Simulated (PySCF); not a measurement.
**HS− (SMILES [SH-]): levels of theory compared**

Aim: a comparison of 4 runs (HF/3-21G, M06-2X/STO-3G, PBE0/cc-pVDZ, PBE0/def2-SVP) of HS−. Input form: a Python script.

The results are computed with PySCF 2.14.0.

### Step 1. The molecule

HS− has 2 atoms, charge -1, and is taken as a singlet. As SMILES, `[SH-]`. The coordinates come from a PBE0-D4/def2-TZVPD relaxation.

Bond lengths: S1–H2 1.346 Å.

### Step 2. Energy and gradient at HF/3-21G (run 1)

Input file calc.py:

```python
from pyscf import gto, scf

mol = gto.M(
    atom='''
S      1.086026    -0.355080     0.558414
H     -1.086026     0.355080    -0.558414
''',
    basis='3-21g',
    max_memory=1860,
    unit='bohr',
    verbose=3,
    charge=-1,
)

mf = scf.RHF(mol)
mf.conv_tol = 1e-10
mf.kernel()
if not mf.converged:
    mf = mf.newton().run(mf.mo_coeff, mf.mo_occ)

etot = mf.e_tot
print(f'total energy: {etot:.8f} hartree')
grad = mf.nuc_grad_method().kernel()
dip = mf.dip_moment()
pop, q = mf.mulliken_pop()
```

Command:

```bash
$ OMP_NUM_THREADS=1 python calc.py
```

What it wrote:

```text
converged SCF energy = -396.148308104655
total energy: -396.14830810 hartree
--------------- RHF gradients ---------------
         x                y                z
0 S    -0.0106373960     0.0034779338    -0.0054695475
1 H     0.0106373960    -0.0034779338     0.0054695475
----------------------------------------------

WARN: System has nonzero charge -1; the dipole moment is origin-dependent.
Location of origin: [0. 0. 0.]

Dipole moment(X, Y, Z, Debye): -3.29650,  1.07780, -1.69500
 ** Mulliken pop  **
pop of  0 S 1s            1.99866
pop of  0 S 2s            1.96275
pop of  0 S 3s            0.91201
pop of  0 S 4s            1.06559
pop of  0 S 2px           1.95945
pop of  0 S 2py           1.96580
pop of  0 S 2pz           1.96468
pop of  0 S 3px           0.67223
pop of  0 S 3py           0.83616
pop of  0 S 3pz           0.80725
pop of  0 S 4px           0.61964
pop of  0 S 4py           1.11801
pop of  0 S 4pz           1.03013
pop of  1 H 1s            0.44005
pop of  1 H 2s            0.64760
 ** Mulliken atomic charges  **
charge of    0S =     -0.91236
charge of    1H =     -0.08764
```

Run time: 0.81 s. Hardware: 1 thread of Intel Xeon Platinum 8259CL at 2.50GHz (Skylake/Cascade Lake), shared host; peak memory 0.12 GiB.

### Step 3. Energy and gradient at M06-2X/STO-3G (run 2)

Input file input.xyz:

```xyz
2

S      0.574700    -0.187900     0.295500
H     -0.574700     0.187900    -0.295500
```

Input file calc.py:

```python
from pyscf import gto, dft

mol = gto.M(
    atom='input.xyz',
    max_memory=1860,
    spin=0,
    charge=-1,
    verbose=4,
    basis='sto-3g',
)

mf = dft.RKS(mol, xc='m06-2x')
mf.grids.level = 5
mf.conv_tol = 1e-10
mf.kernel()
if not mf.converged:
    mf = mf.newton().run(mf.mo_coeff, mf.mo_occ)

e_final = mf.e_tot
print('Final energy', e_final)
grad = mf.nuc_grad_method().kernel()
dip = mf.dip_moment()
pop, q = mf.mulliken_pop()
```

Command:

```bash
$ OMP_NUM_THREADS=1 python calc.py
```

What it wrote:

```text
PySCF version 2.14.0

[... 63 lines left out ...]
converged SCF energy = -394.154817185938
Final energy -394.1548171859385
[... 10 lines left out ...]
WARN: System has nonzero charge -1; the dipole moment is origin-dependent.
Location of origin: [0. 0. 0.]

Dipole moment(X, Y, Z, Debye): -2.44408,  0.79911, -1.25670
 ** Mulliken pop  **
pop of  0 S 1s            1.99995
pop of  0 S 2s            1.99786
pop of  0 S 3s            1.91624
pop of  0 S 2px           1.98050
pop of  0 S 2py           1.99792
pop of  0 S 2pz           1.99484
pop of  0 S 3px           1.17675
pop of  0 S 3py           1.91199
pop of  0 S 3pz           1.78235
pop of  1 H 1s            1.24160
 ** Mulliken atomic charges  **
charge of    0S =     -0.75840
charge of    1H =     -0.24160
```

Run time: 1.8 s. Hardware: 1 thread of Intel Xeon Platinum 8259CL at 2.50GHz (Skylake/Cascade Lake), shared host; peak memory 0.21 GiB.

Run 3 isn't shown in full; the table further down has it.

### Step 4. Energy and gradient at PBE0/def2-SVP (run 4)

Input file mol.xyz:

```xyz
2
HS
S      0.574700    -0.187900     0.295500
H     -0.574700     0.187900    -0.295500
```

Input file calc.py:

```python
from pyscf import gto, dft

mol = gto.M(
    atom='mol.xyz',
    spin=0,
    verbose=4,
    charge=-1,
    basis='def2-svp',
    max_memory=1860,
)

ks = dft.RKS(mol)
ks.xc = 'pbe0'
ks.grids.level = 5
ks.conv_tol = 1e-10
ks.kernel()
if not ks.converged:
    ks = ks.newton().run(ks.mo_coeff, ks.mo_occ)

energy = ks.e_tot
print('Final energy', energy)
grad = ks.nuc_grad_method().kernel()
dip = ks.dip_moment()
pop, q = ks.mulliken_pop()
```

Command:

```bash
$ OMP_NUM_THREADS=1 python calc.py
```

What it wrote:

```text
PySCF version 2.14.0

[... 65 lines left out ...]
converged SCF energy = -398.520546180691
Final energy -398.52054618069127
[... 10 lines left out ...]
WARN: System has nonzero charge -1; the dipole moment is origin-dependent.
[... 2 lines left out ...]
Dipole moment(X, Y, Z, Debye): -2.96831,  0.97050, -1.52625
[... 26 lines left out ...]
charge of    1H =     -0.09357
```

Run time: 2.2 s. Hardware: 1 thread of Intel Xeon Platinum 8259CL at 2.50GHz (Skylake/Cascade Lake), shared host; peak memory 0.3 GiB.

### Step 5. All runs side by side

```
run          level  integration grid  energy (Eh)  HOMO energy (eV)  LUMO energy (eV)  HOMO–LUMO gap (eV)  wall time
  1       HF/3-21G                 –  -396.148308             -1.74             12.96               14.71     0.81 s
  2  M06-2X/STO-3G                 5  -394.154817              7.54             21.19               13.65      1.8 s
  3   PBE0/cc-pVDZ                 5  -398.659452              1.35              8.27                6.92      2.5 s
  4  PBE0/def2-SVP                 5  -398.520546              1.77              8.72                6.95      2.2 s
```

### Step 6. Results

| quantity | value |
| --- | --- |
| run 4: total energy | -398.52055 Eh |
| run 4: HOMO energy | 1.77 eV |
| run 4: LUMO energy | 8.72 eV |
| run 4: HOMO–LUMO gap (to an unbound level, set by the basis) | 6.95 eV |
| run 4: largest force on an atom | 0.353 eV/Å |

The HOMO–LUMO gap runs from 6.92 eV (PBE0/cc-pVDZ) to 14.71 eV (HF/3-21G). The two ends differ in method and basis. The empty levels of an anion lie above zero and hang on the basis. Totals of different functionals can't be ranked against each other. In runs 2, 3, 4 the HOMO lies above zero, so the outermost electron may be held by the basis alone. In run 2 the basis is minimal, so the values are rough. All runs together took 7.3 s, the longest 2.5 s.
